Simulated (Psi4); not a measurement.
CCl₄, charge -1, doublet, at the geometry of the source list (a state made from the parent by changing its charge; the spin is typed, not shown lowest) (a gas-phase anion, which may not be bound at this level); CISD/3-21G in Psi4.

Input for Psi4:
```
memory 2 GB

molecule {
-1 2
Cl    1.34770000   -1.14200000   -0.09100000
C     0.00000000    0.00000000    0.00000000
Cl    0.62720000    1.65390000   -0.00550000
Cl   -1.06420000   -0.23160000   -1.39380000
Cl   -0.91080000   -0.28030000    1.49020000
}

set {
  basis 3-21g
  reference uhf
}

energy('cisd')
print_variables()
```

Output, abridged:

```
Traceback (most recent call last):
  File "psi4", line 375, in <module>
  File "<string>", line 26, in <module>
  File "site-packages/psi4/driver/driver.py", line 461, in energy
  File "site-packages/psi4/driver/task_planner.py", line 255, in task_planner
  File "site-packages/psi4/driver/driver_util.py", line 222, in negotiate_derivative_type
  File "site-packages/psi4/driver/driver_util.py", line 355, in highest_analytic_derivative_available

psi4.driver.p4util.exceptions.MissingMethodError: Method=cisd is not available for any derivative level under conditions CI_TYPE=CONV, REFERENCE=UHF, FREEZE_CORE=FALSE, QC_MODULE=(auto). See https://psicode.org/psi4manual/master/introduction.html#ss-cisd. Or did you mean? ccd ccsd cisdt cisdtq qcisd lccsd ci2 ci3 ci4 ci5 ci6 ci7 ci8 ci9 ci10 ci11 ci12 ci13 ci14 ci15 ci16 ci17 ci18 ci19 ci20 ci21 ci22 ci23 ci24 ci25 ci26 ci27 ci28 ci29 ci30 ci31 ci32 ci33 ci34 ci35 ci36 ci37 ci38 ci39 ci40 ci41 ci42 ci43 ci44 ci45 ci46 ci47 ci48 ci49 ci50 ci51 ci52 ci53 ci54 ci55 ci56 ci57 ci58 ci59 ci60 ci61 ci62 ci63 ci64 ci65 ci66 ci67 ci68 ci69 ci70 ci71 ci72 ci73 ci74 ci75 ci76 ci77 ci78 ci79 ci80 ci81 ci82 ci83 ci84 ci85 ci86 ci87 ci88 ci89 ci90 ci91 ci92 ci93 ci94 ci95 ci96 ci97 ci98

Printing out the relevant lines from the Psithon --> Python processed input file:
    Cl   -0.91080000   -0.28030000    1.49020000
    """)
    core.IO.set_default_namespace("")
    core.set_global_option("BASIS", "3-21g")
    core.set_global_option("REFERENCE", "uhf")
--> energy('cisd')
    print_variables()

!----------------------------------------------------------------------------------!
!                                                                                  !
!  Method=cisd is not available for any derivative level under conditions          !
!     CI_TYPE=CONV, REFERENCE=UHF, FREEZE_CORE=FALSE, QC_MODULE=(auto). See        !
!     https://psicode.org/psi4manual/master/introduction.html#ss-cisd. Or did you  !
!     mean? ccd ccsd cisdt cisdtq qcisd lccsd ci2 ci3 ci4 ci5 ci6 ci7 ci8 ci9 ci10 !
!     ci11 ci12 ci13 ci14 ci15 ci16 ci17 ci18 ci19 ci20 ci21 ci22 ci23 ci24 ci25   !
!     ci26 ci27 ci28 ci29 ci30 ci31 ci32 ci33 ci34 ci35 ci36 ci37 ci38 ci39 ci40   !
!     ci41 ci42 ci43 ci44 ci45 ci46 ci47 ci48 ci49 ci50 ci51 ci52 ci53 ci54 ci55   !
!     ci56 ci57 ci58 ci59 ci60 ci61 ci62 ci63 ci64 ci65 ci66 ci67 ci68 ci69 ci70   !
!     ci71 ci72 ci73 ci74 ci75 ci76 ci77 ci78 ci79 ci80 ci81 ci82 ci83 ci84 ci85   !
!     ci86 ci87 ci88 ci89 ci90 ci91 ci92 ci93 ci94 ci95 ci96 ci97 ci98             !
!                                                                                  !
!----------------------------------------------------------------------------------!
```

The program refused the input.
